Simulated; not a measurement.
For HgS (P3₂21, No. 154), PBE+SOC (plane waves, PAW) gives:

- lattice parameter a: 4.487 Å
- lattice parameter c: 9.741 Å
- band gap at the measured cell: 1.39 eV

Q: What does HSE06 (plane waves, PAW) give for the same quantities?

A: 
- lattice constant a: 4.406 Å (decreases by 1.8 %)
- lattice parameter c: 9.712 Å (drops by 0.3 %)
- band gap at the measured cell: 2.26 eV (rises by 0.87 eV)

Changes are worked out from the printed values.

Unless a cell is named, each level is at its own relaxed cell (PBE+SOC 28.31, HSE06 27.22 Å³/atom).

Levels without +SOC leave out spin–orbit coupling, which shifts energies and cells of such heavy elements.

Levels without +SOC have no spin–orbit coupling; where heavier elements are present it shifts gaps, mostly down, and can invert bands. Density-functional gaps are differences of (generalised) Kohn–Sham levels.

Caveats: at both levels the relaxed cell is over a tenth larger in volume than the published one. Cinnabar is built of chains held together partly by dispersion, which neither functional describes. The program's density-functional and Hartree–Fock values are scalar-relativistic unless marked +SOC, with PAW data made under PBE.
